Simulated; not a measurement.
Input (CCSD(T,full)/cc-pwCVTZ): A basis named .json is the Basis Set Exchange file of that set.

Input:
```yaml
crystal:
  periodic: [false, false, false]
  atoms:
    - {symbol: C, position_ang: [-0.71993907, -0.04380357, -0.00540404]}
    - {symbol: C, position_ang: [0.71993907, 0.04380357, 0.00540404]}
    - {symbol: H, position_ang: [-1.33153966, 0.49433659, 0.71319632]}
    - {symbol: H, position_ang: [-1.25097276, -0.65146555, -0.73258128]}
    - {symbol: H, position_ang: [1.33086456, -0.64327154, 0.58396641]}
    - {symbol: H, position_ang: [1.25164786, 0.80040050, -0.56458145]}
basis:
  gaussian:
    orbitals: cc-pwCVTZ.json
magnetization: {spin_polarized: true, initial_magnetization: 2}
correlation: {method: ccsd_t, frozen_orbitals: {C: 0, H: 0}}
```

Output:

```
WARN dft: RAYON_NUM_THREADS=1 ignored (pool sized by the plan → 1); use --threads N
Functional definition: HF
integrals: 0.49 GiB planned
808 factors; integrals over basis functions are off by at most 1.0e-3 eV
mean field: 0.34 GiB planned
mean field evaluation 1: about -2120.5346 eV, gradient 1.6e1 eV
mean field evaluation 2: about -2120.5351 eV, gradient 1.6e1 eV
mean field evaluation 4: about -2122.2916 eV, gradient 2.1e0 eV
mean field evaluation 8: about -2122.3483 eV, gradient 7.8e-4 eV
mean field evaluation 16: about -2122.3480 eV, gradient 2.2e-1 eV
mean field -2122.34830010 eV, -77.9948614492 hartree, gradient 2.2e-6 eV, S^2 2.014044; 0 other end points of the search recorded, 0 dependent functions left out
reference -2122.34830010 eV, -77.9948614492 hartree; 9, 7 occupied and 133, 135 virtual orbitals, 808 factors
second order -10.58630699 eV of doubles, -0.00000000 eV of singles
coupled cluster: 1.37 GiB planned
cycle   1  -11.27638038 eV  change   -6.9e-1 eV  update   5.8e-2
cycle   2  -11.52523835 eV  change   -2.5e-1 eV  update   1.9e-2
cycle   3  -11.56177272 eV  change   -3.7e-2 eV  update   9.5e-3
cycle   4  -11.55888011 eV  change    2.9e-3 eV  update   3.7e-3
cycle   5  -11.55997347 eV  change   -1.1e-3 eV  update   1.3e-3
cycle   6  -11.55998076 eV  change   -7.3e-6 eV  update   3.5e-4
cycle   7  -11.55994584 eV  change    3.5e-5 eV  update   1.2e-4
cycle   8  -11.55994374 eV  change    2.1e-6 eV  update   3.6e-5
cycle   9  -11.55993900 eV  change    4.7e-6 eV  update   1.2e-5
perturbative correction -0.31887063 eV, -0.0117182794 hartree
Total energy: -2134.22710972 eV, -78.4313996512 hartree
```
